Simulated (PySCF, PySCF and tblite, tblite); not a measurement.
# C₅H₉N: a path driven as rotation about a bond, and NMR exchange

How fast is rotation about a bond in C₅H₉N (`[H]/N=C(\C)C(=C)C`), and when do the exchanging lines merge?

Computed with tblite 0.8.0 (tight binding) and PySCF 2.14.0 (DFT, with response routines of our own); each step states its level. Atoms count from 0 throughout.

### Step 1. The molecule as given

15 atoms, charge 0, multiplicity 1; geometry from: force field or distance geometry start.

Bonds of the start (Å): C0–C1 1.35, C0–H6 1.08, C0–H7 1.09, C1–C2 1.50, C1–C3 1.50, C2–H10 1.09, C2–H8 1.10, C2–H9 1.10, C3–C4 1.51, C3–N5 1.29, C4–H11 1.09, C4–H12 1.10, C4–H13 1.10, N5–H14 1.03.

### Step 2. GFN2-xTB relaxation, start minimum

The job: settings as JSON, then the geometry in Å.

```
{"job": {"xc": "GFN2-xTB", "basis": "xTB", "kind": "relax"}, "charge": 0, "multiplicity": 1}
C     -0.487300    -0.326600     1.618700
C     -0.373200    -0.526100     0.289500
C     -0.940500    -1.743000    -0.372600
C      0.364200     0.443300    -0.592800
C      0.982700     1.680500     0.017500
N      0.464500     0.204500    -1.858400
H     -1.029900    -1.032300     2.238700
H     -0.080100     0.544000     2.135500
H     -1.462400    -2.397200     0.334800
H     -1.681500    -1.443400    -1.134100
H     -0.164300    -2.333000    -0.854300
H      1.727200     1.401200     0.760600
H      0.201600     2.299500     0.481600
H      1.483300     2.278100    -0.764000
H      0.991300     0.958500    -2.322600
```

The run is started by

```console
$ OMP_NUM_THREADS=1 python ens_run.py task.json out
```

The driver reads the study from task.json and runs its stages one after another.

What it wrote:

```text
step      E/eV     max force
  0    -494.12193    1.629
  1    -494.15992    1.336
  2    -494.18091    0.316
  3    -494.19559    0.375
  4    -494.20670    0.414
  5    -494.21367    0.256
  6    -494.22256    0.232
  7    -494.22847    0.198
  8    -494.23109    0.137
  9    -494.23294    0.110
 10    -494.23491    0.128
 11    -494.23648    0.107
 12    -494.23779    0.076
 13    -494.23901    0.097
 14    -494.24004    0.101
 15    -494.24060    0.049
 16    -494.24084    0.029
 17    -494.24100    0.035
 18    -494.24115    0.044
 19    -494.24127    0.029
 20    -494.24136    0.032
 21    -494.24143    0.032
 22    -494.24152    0.028
 23    -494.24158    0.020
 24    -494.24163    0.014
 25    -494.24165    0.015
 26    -494.24168    0.017
 27    -494.24169    0.011
 28    -494.24171    0.010
 29    -494.24172    0.009
 30    -494.24173    0.012
 31    -494.24174    0.009
 32    -494.24175    0.007
 33    -494.24176    0.007
 34    -494.24176    0.009
 35    -494.24176    0.007
 36    -494.24176    0.003
```

Relaxing gained 0.120 eV and moved the atoms by 0.06 Å on average (rms).

### Step 3. Relaxed scan, rotation

The job: settings as JSON, then the geometry in Å.

```
{"job": {"xc": "GFN2-xTB", "basis": "xTB", "coordinate": [["t", [0, 1, 3, 4], 0.25], ["t", [0, 1, 3, 5], 0.25], ["t", [2, 1, 3, 4], 0.25], ["t", [2, 1, 3, 5], 0.25]], "kind": "drive"}, "charge": 0, "multiplicity": 1}
C     -0.484614    -0.312220     1.607948
C     -0.352776    -0.505596     0.298057
C     -0.927372    -1.706621    -0.386274
C      0.363445     0.438276    -0.580055
C      0.972175     1.671083     0.036276
N      0.420769     0.147836    -1.810020
H     -1.014364    -1.021760     2.221609
H     -0.081886     0.541582     2.123536
H     -1.436232    -2.354515     0.322074
H     -1.624827    -1.389150    -1.157897
H     -0.133431    -2.259559    -0.882825
H      1.704897     1.392901     0.791514
H      0.201109     2.276199     0.509533
H      1.466985     2.270080    -0.727080
H      0.921710     0.819453    -2.388309
```

What it wrote:

```text
point  coordinate     E/eV
  0    -75.000     -494.23650
  1    -60.100     -494.22055
  2    -45.200     -494.19367
  3    -30.200     -494.16130
  4    -15.100     -494.14563
  5      0.000     -494.12824
  6     15.100     -494.12034
  7     30.300     -494.14447
  8     45.300     -494.16929
  9     60.200     -494.19276
 10     75.100     -494.19835
 11     90.100     -494.19631
```

The highest point is number 6, 2.7 kcal/mol above the first.

### Step 4. Nudged elastic band, leg 1

Changed since step 3:

```diff
@@ -1,2 +1,2 @@
-{"job": {"xc": "GFN2-xTB", "basis": "xTB", "coordinate": [["t", [0, 1, 3, 4], 0.25], ["t", [0, 1, 3, 5], 0.25], ["t", [2, 1, 3, 4], 0.25], ["t", [2, 1, 3, 5], 0.25]], "kind": "drive"}, "charge": 0, "multiplicity": 1}
+{"job": {"xc": "GFN2-xTB", "basis": "xTB", "kind": "neb"}, "charge": 0, "multiplicity": 1}
 C     -0.484614    -0.312220     1.607948
```

What it wrote:

```text
image   E - E0 / eV
  0       0.0000
  1       0.0255
  2       0.0887
  3       0.1108
  4       0.1223
  5       0.0690
  6       0.0427
```

The highest point is number 4, 2.8 kcal/mol above the first.

### Step 5. Saddle search, leg 1

The job: settings as JSON, then the geometry in Å.

```
{"job": {"xc": "GFN2-xTB", "basis": "xTB", "kind": "saddle"}, "charge": 0, "multiplicity": 1}
C     -1.492323    -0.055738     1.242925
C     -0.587856    -0.344253     0.318932
C     -0.155587    -1.745323     0.008238
C      0.021170     0.745699    -0.484569
C      1.511282     0.930343    -0.349229
N     -0.747325     1.465399    -1.175065
H     -1.949578    -0.820980     1.847636
H     -1.804458     0.957991     1.421947
H     -0.587581    -2.443086     0.720587
H     -0.494576    -2.012271    -0.992984
H      0.927668    -1.848437     0.031852
H      2.040081    -0.018356    -0.377643
H      1.712835     1.396615     0.615707
H      1.894956     1.577641    -1.136236
H     -0.288708     2.214758    -1.692098
```

What it wrote:

```text
step      E/eV     max force
  0    -494.11942   0.0224
  1    -494.12046   0.1298
  2    -494.11985   0.0324
  3    -494.12039   0.0302
  4    -494.12104   0.0754
  5    -494.12064   0.0140
  6    -494.12123   0.0135
  7    -494.12195   0.0475
  8    -494.12158   0.0121
  9    -494.12204   0.0162
 10    -494.12247   0.0214
 11    -494.12294   0.0157
 12    -494.12350   0.0319
 13    -494.12399   0.0430
 14    -494.12440   0.0476
 15    -494.12475   0.0536
 16    -494.12522   0.0209
 17    -494.12554   0.0566
 18    -494.12544   0.0079
 19    -494.12565   0.0175
 20    -494.12577   0.0261
 21    -494.12583   0.0032
lowest wavenumbers (cm-1): -53.4 103.4 133.9 215.3 218.1 334.3
```

Point group C1; 1 imaginary mode, 53i cm⁻¹, carried by N5, C4, C2, C0. Steps downhill from it reached both ends.

### Step 6. DFT refinement, start: PBE0-D3(BJ)/def2-SVP

The job: settings as JSON, then the geometry in Å.

```
{"job": {"xc": "PBE0", "basis": "def2-SVP", "kind": "refine"}, "charge": 0, "multiplicity": 1}
C     -0.484614    -0.312220     1.607948
C     -0.352776    -0.505596     0.298057
C     -0.927372    -1.706621    -0.386274
C      0.363445     0.438276    -0.580055
C      0.972175     1.671083     0.036276
N      0.420769     0.147836    -1.810020
H     -1.014364    -1.021760     2.221609
H     -0.081886     0.541582     2.123536
H     -1.436232    -2.354515     0.322074
H     -1.624827    -1.389150    -1.157897
H     -0.133431    -2.259559    -0.882825
H      1.704897     1.392901     0.791514
H      0.201109     2.276199     0.509533
H      1.466985     2.270080    -0.727080
H      0.921710     0.819453    -2.388309
```

What it wrote:

```text
step      E/eV     max force
  0     -6808.15669   1.0585
  1     -6808.21393   0.2498
  2     -6808.21534   0.0522
  3     -6808.21539   0.0142
```

Wall time 27 s (1 thread of Intel Xeon 6975P-C, shared host); peak memory 0.6 GiB.

Relaxing gained 0.059 eV and moved the atoms by 0.03 Å on average (rms).

**DFT refinement, saddle of leg 1: PBE0-D3(BJ)/def2-SVP**

The job: settings as JSON, then the geometry in Å.

```
{"job": {"xc": "PBE0", "basis": "def2-SVP", "kind": "refine"}, "charge": 0, "multiplicity": 1}
C     -1.345305    -0.023285     1.351904
C     -0.580908    -0.343957     0.321633
C     -0.252257    -1.754431    -0.062408
C      0.022142     0.705991    -0.543720
C      1.461103     1.032544    -0.238800
N     -0.688791     1.225619    -1.440628
H     -1.781853    -0.774927     1.988183
H     -1.568955     1.001620     1.592995
H     -0.762638    -2.457641     0.590263
H     -0.560984    -1.934242    -1.091328
H      0.821244    -1.931454     0.001294
H      2.084298     0.156403    -0.412030
H      1.558548     1.310309     0.809587
H      1.818396     1.849564    -0.864043
H     -0.224039     1.937888    -2.002904
```

What it wrote:

```text
step      E/eV     max force
  0     -6807.87614   1.2432
  1     -6807.93363   0.5224
  2     -6807.94544   0.1224
  3     -6807.93782   0.3983
  4     -6807.94510   0.0582
  5     -6807.94392   0.0761
  6     -6807.94356   0.0561
  7     -6807.94267   0.0877
  8     -6807.94304   0.0786
  9     -6807.93881   0.2535
 10     -6807.94311   0.0354
 11     -6807.94314   0.0094
```

It took 80 s on 1 thread of Intel Xeon 6975P-C, shared host; peak memory 0.6 GiB.

Relaxing gained 0.067 eV and moved the atoms by 0.12 Å on average (rms).

**DFT refinement, end: PBE0-D3(BJ)/def2-SVP**

The job: settings as JSON, then the geometry in Å.

```
{"job": {"xc": "PBE0", "basis": "def2-SVP", "kind": "refine"}, "charge": 0, "multiplicity": 1}
C     -1.783241    -0.122290     0.969357
C     -0.618166    -0.295672     0.350607
C      0.090985    -1.616931     0.353320
C      0.010166     0.839396    -0.355703
C      1.462691     0.705537    -0.731772
N     -0.702941     1.854979    -0.601171
H     -2.274442    -0.922717     1.496494
H     -2.268763     0.836681     0.952697
H     -0.501390    -2.357509     0.884509
H      0.251421    -1.969831    -0.664761
H      1.062029    -1.540095     0.840262
H      1.602531    -0.124697    -1.421624
H      2.065544     0.516181     0.154908
H      1.818311     1.618251    -1.208207
H     -0.219103     2.611355    -1.081017
```

What it wrote:

```text
step      E/eV     max force
  0     -6808.00414   0.9431
  1     -6808.06421   0.1913
  2     -6808.06676   0.0967
  3     -6808.06636   0.1550
  4     -6808.06688   0.0489
  5     -6808.06694   0.0095
```

It took 40 s on 1 thread of Intel Xeon 6975P-C, shared host; peak memory 0.59 GiB.

The energy fell by 0.063 eV, and the atoms moved 0.05 Å (root mean square).

### Step 7. Shieldings, start: PBE0/pcSseg-1

The job: settings as JSON, then the geometry in Å.

```
{"job": {"kind": "nmr", "xc": "PBE0", "basis": "pcSseg-1", "pop": false}, "charge": 0, "multiplicity": 1}
C     -0.485144    -0.307247     1.609605
C     -0.360445    -0.519636     0.289995
C     -0.935167    -1.727491    -0.383406
C      0.361252     0.439692    -0.590078
C      0.977007     1.667867     0.028522
N      0.416320     0.160946    -1.835295
H     -1.018584    -1.020278     2.243699
H     -0.068600     0.571665     2.105577
H     -1.458373    -2.372573     0.335477
H     -1.631776    -1.429013    -1.181031
H     -0.142406    -2.305280    -0.881363
H      1.716468     1.397187     0.797606
H      0.212415     2.291624     0.516855
H      1.479649     2.273092    -0.738606
H      0.932969     0.887434    -2.339470
```

What it wrote:

```text
coarse grid: 12072 points
cycle   1  E = -250.2459664327  dE =  5.504e-01  |g| = 4.661e-01  |ddm| = 3.479e+00
cycle   2  E = -250.2052516933  dE =  4.071e-02  |g| = 6.496e-01  |ddm| = 1.520e+00
cycle   3  E = -250.2968217817  dE = -9.157e-02  |g| = 1.427e-01  |ddm| = 9.631e-01
cycle   4  E = -250.3015466178  dE = -4.725e-03  |g| = 3.019e-02  |ddm| = 1.480e-01
cycle   5  E = -250.3017612912  dE = -2.147e-04  |g| = 7.174e-03  |ddm| = 5.212e-02
cycle   6  E = -250.3017715210  dE = -1.023e-05  |g| = 3.625e-03  |ddm| = 1.124e-02
cycle   7  E = -250.3017747963  dE = -3.275e-06  |g| = 7.407e-04  |ddm| = 3.533e-03
final grid: 115384 points
cycle   8  E = -250.3363435299  dE = -3.951e-05  |g| = 7.959e-03  |ddm| = 3.639e-02
cycle   9  E = -250.3363400167  dE =  3.513e-06  |g| = 8.863e-03  |ddm| = 1.700e-02
cycle  10  E = -250.3363595967  dE = -1.958e-05  |g| = 1.521e-03  |ddm| = 9.783e-03
cycle  11  E = -250.3363601750  dE = -5.782e-07  |g| = 2.778e-04  |ddm| = 1.591e-03
cycle  12  E = -250.3363601915  dE = -1.653e-08  |g| = 1.135e-04  |ddm| = 3.993e-04
cycle  13  E = -250.3363601942  dE = -2.679e-09  |g| = 4.045e-05  |ddm| = 1.463e-04
cycle  14  E = -250.3363601945  dE = -3.358e-10  |g| = 8.349e-06  |ddm| = 4.314e-05
converged SCF energy = -250.3363601945

GIAO shielding tensors (ppm)
atom      isotropic    diamagn.    paramagn.     s11        s22        s33       span
  0 C       58.058     255.090    -197.032    -49.388     74.482    149.081    198.469
  1 C       29.183     262.194    -233.011    -87.354     25.512    149.389    236.743
  2 C      161.985     244.651     -82.666    151.893    154.486    179.576     27.683
  3 C        5.974     252.498    -246.525   -110.090     -0.594    128.605    238.695
  4 C      156.487     251.957     -95.470    131.907    152.048    185.505     53.599
  5 N      -98.302     322.254    -420.557   -426.376    -60.020    191.489    617.864
  6 H       25.563      30.653      -5.090     23.304     24.351     29.032      5.728
  7 H       25.661      32.668      -7.008     23.526     24.127     29.328      5.801
  8 H       29.758      29.211       0.546     25.834     29.063     34.376      8.542
  9 H       28.934      28.983      -0.049     24.892     27.433     34.477      9.586
 10 H       29.011      28.960       0.051     25.070     27.380     34.584      9.514
 11 H       28.862      30.701      -1.839     25.042     28.462     33.083      8.041
 12 H       28.840      30.672      -1.832     25.028     28.422     33.070      8.041
 13 H       29.867      30.268      -0.400     26.498     28.860     34.244      7.746
 14 H       21.323      32.407     -11.084     12.174     24.452     27.343     15.169
```

It took 9.8 s on 1 thread of Intel Xeon 6975P-C, shared host; peak memory 0.74 GiB.

In short: HOMO -7.34 eV, LUMO -1.03 eV; dipole 2.01 D.

(Continued in part 2 of 2.)
